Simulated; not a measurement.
Molecular dynamics of BClFH3

Input file:

```yaml
crystal:
  periodic: [false, false, false]
  atoms:
    - { symbol: B, position_ang: [0.011531, -0.188191, 0.029426] }
    - { symbol: F, position_ang: [0.007222, 0.1301, 1.543214] }
    - { symbol: H, position_ang: [1.060358, 0.111094, -0.466313] }
    - { symbol: H, position_ang: [-1.059454, 0.043298, -0.455096] }
    - { symbol: Cl, position_ang: [0.075963, -2.165789, 0.54152] }
    - { symbol: H, position_ang: [0.041679, -1.045214, 1.61885] }
basis:
  gaussian: { orbitals: def2-SVP }
hamiltonian:
  xc: b3lyp
  dispersion: d4
md:
  timestep: 0.5
  n_steps: 200
  ensemble: nve
  temperature: 100.0
  initial_velocities: maxwell_boltzmann
  seed: 5463
```

Command:

```bash
$ dft run input.yaml --threads 1 --pin off --max-ram 2048MiB --backend cpu --events-out ev --progress --plain --runs-dir out
```

It starts at the highest image of a converged band, a first-order saddle point between two minima.

Output, in part (step lines, the closing report, with atoms numbered from 0):

```
md step     0: t =     0.00 fs  T =   100.0 K  F+E_penalty+E_count = -15958.87584107 eV  E_kin = 0.051704 eV  conserved = -15958.82413707 eV  (24 SCF iters)
md step     1: t =     0.50 fs  T =    99.3 K  F+E_penalty+E_count = -15958.87546165 eV  E_kin = 0.051331 eV  conserved = -15958.82413075 eV  (30 SCF iters)
md step     2: t =     1.00 fs  T =    96.3 K  F+E_penalty+E_count = -15958.87391699 eV  E_kin = 0.049804 eV  conserved = -15958.82411266 eV  (30 SCF iters)
md step     3: t =     1.50 fs  T =    91.7 K  F+E_penalty+E_count = -15958.87148700 eV  E_kin = 0.047401 eV  conserved = -15958.82408600 eV  (24 SCF iters)
md step     4: t =     2.00 fs  T =    86.1 K  F+E_penalty+E_count = -15958.86858804 eV  E_kin = 0.044533 eV  conserved = -15958.82405540 eV  (24 SCF iters)
md step     5: t =     2.50 fs  T =    80.6 K  F+E_penalty+E_count = -15958.86569957 eV  E_kin = 0.041674 eV  conserved = -15958.82402593 eV  (24 SCF iters)
md step     6: t =     3.00 fs  T =    76.0 K  F+E_penalty+E_count = -15958.86328388 eV  E_kin = 0.039282 eV  conserved = -15958.82400159 eV  (24 SCF iters)
md step     7: t =     3.50 fs  T =    73.0 K  F+E_penalty+E_count = -15958.86171881 eV  E_kin = 0.037733 eV  conserved = -15958.82398587 eV  (24 SCF iters)
[... lines left out ...]
Total energy: -15958.99037726 eV, -586.4820789722 hartree
Atom 0 at     0.029994    -0.767099    -0.524872 Å, force    -0.510188    -1.018201     0.143944 eV/Å
Atom 1 at    -0.012004     0.815782     2.254321 Å, force    -0.070856     1.258482    -0.545917 eV/Å
Atom 2 at     1.062689    -0.282207    -0.851947 Å, force     0.263075     0.157841     0.107943 eV/Å
Atom 3 at    -1.058670    -0.350592    -0.851762 Å, force     0.258455    -0.043794     0.251030 eV/Å
Atom 4 at     0.080699    -2.362404     0.327227 Å, force    -0.016351     1.068511    -0.335556 eV/Å
Atom 5 at     0.036394    -0.058483     2.479258 Å, force     0.075865    -1.422839     0.378557 eV/Å
Dipole moment:     0.019580    -0.193574     0.047859 e Å
```

The steps, from the saved trajectory:

```tsv
time (fs)	T (K)	potential energy less start (eV)	conserved less start (meV/atom)
0	100	0.000	0.00
3	76	0.013	0.02
6	91	0.005	0.02
9	160	-0.031	0.00
12	211	-0.057	0.03
15	344	-0.126	-0.04
18	366	-0.137	0.03
21	459	-0.186	-0.07
24	485	-0.199	-0.01
27	513	-0.213	0.04
30	593	-0.256	-0.11
33	537	-0.226	-0.01
36	506	-0.210	0.06
39	578	-0.248	-0.10
42	628	-0.274	-0.09
45	621	-0.269	0.07
48	672	-0.296	-0.07
51	650	-0.285	-0.12
54	558	-0.237	0.04
57	540	-0.227	0.06
60	596	-0.257	-0.09
63	577	-0.247	-0.03
66	529	-0.221	0.09
69	529	-0.222	0.00
72	543	-0.230	-0.11
75	475	-0.194	0.01
78	435	-0.173	0.06
81	460	-0.187	-0.11
84	448	-0.181	-0.11
87	387	-0.148	0.07
90	408	-0.159	0.00
93	433	-0.173	-0.11
96	377	-0.143	-0.02
99	302	-0.104	0.10
```

The run went to its last step. The conserved energy stayed within 0.14 meV per atom of its start (net change -0.031 meV per atom), so the integration is sound. The kinetic energy rose, since the run started high on the potential surface and went downhill. It ends in pieces (BClH2 + FH), so much of that is their flight and rotation, not heat. A run of 0.1 ps of so small a system gives no equilibrium averages. The orbitals stay closed-shell, which can raise the energy where a bond breaks towards radicals; this wasn't checked here.

Between its relaxed ends the band would form B1–Cl5, F2–H6 and break B1–F2, Cl5–H6. These pairs go: B1–Cl5 2.04 → 1.81 Å, F2–H6 1.18 → 0.90 Å, B1–F2 1.55 → 3.20 Å, Cl5–H6 1.55 → 3.15 Å. In the last frame they stand as after the step (other bonds may differ from the relaxed reactants and products). It ends as BClH2 + FH. Pairs count as bonded within 1.25 times the sum of covalent radii (0.12 Å more for H–H).

Last frame:

```xyz
6
Properties=species:S:1:pos:R:3
B 0.030 -0.767 -0.525
F -0.012 0.816 2.254
H 1.063 -0.282 -0.852
H -1.059 -0.351 -0.852
Cl 0.081 -2.362 0.327
H 0.036 -0.059 2.479
```

The run took 4.1 min on 1 thread of Arm Neoverse V2, with other jobs on the host, peak memory 0.11 GiB.
